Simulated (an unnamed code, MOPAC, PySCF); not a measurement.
Complex: CH4 (SMILES C) (first 5 atoms) with C2H6 (SMILES CC); geometry from B3LYP-D3(BJ)/def2-TZVP.
(charge 0, multiplicity 1):
```xyz
13

C     -0.02753     0.02288     0.12921
H     -0.98491    -0.49550     0.09257
H      0.26732     0.31150    -0.87885
H     -0.11932     0.91198     0.75091
H      0.72671    -0.63828     0.55383
C     -0.39608    -0.65552     3.93209
C      0.43051     0.62683     3.90601
H      0.20083    -1.50538     4.26968
H     -0.78317    -0.89724     2.94073
H     -1.24961    -0.56372     4.60698
H      0.81642     0.87108     4.89784
H     -0.16575     1.47627     3.56629
H      1.28480     0.53489     3.23262
```

Interaction energies are E(AB) − E(A) − E(B) at the monomers' geometry in the complex; basis-set methods are counterpoise corrected. Rows marked so take none.

Frozen-core correlation. CBS(a, b) extrapolates the correlation energy as X⁻³ and adds the Hartree–Fock energy of set b. Rows in 3-21G, 6-31G*, STO-3G carry no dispersion term and start afresh at each structure (6-31G* with six Cartesian d functions). MP2/6-31G* freezes PySCF's default core. The state that AM1, PM6, PM7 reach isn't checked; PM7 holds dispersion and hydrogen-bond terms.

The values were computed with the unnamed code with Gaussian orbitals; MOPAC for AM1, PM6, PM7 (differences of heats of formation); PySCF for 3-21G rows, 6-31G* rows, STO-3G rows, the dispersion terms. Values without a source in brackets are computed.

Other levels give for the interaction energy: PBE/def2-TZVPPD -0.13; B3LYP/def2-TZVPPD 0.49; B3LYP-D3(BJ)/def2-TZVPPD -0.79; wB97M-V/def2-TZVPPD -0.70; MP2/CBS(aug-cc-pVDZ, aug-cc-pVTZ) + ΔCCSD(T)/aug-cc-pVDZ -0.83 kcal/mol.

Problem. What do these common cheap choices give for the same quantity: AM1, PM6, PM7, HF/STO-3G (no counterpoise), HF/3-21G (no counterpoise), B3LYP/3-21G (no counterpoise), B3LYP/6-31G* (no counterpoise), MP2/6-31G* (no counterpoise)?

Solution. AM1 0.00; PM6 -0.20; PM7 -0.73; HF/STO-3G (no counterpoise) 0.41; HF/3-21G (no counterpoise) 0.24; B3LYP/3-21G (no counterpoise) -0.04; B3LYP/6-31G* (no counterpoise) 0.22; MP2/6-31G* (no counterpoise) -0.32 kcal/mol. They span -0.73 to 0.41 kcal/mol.
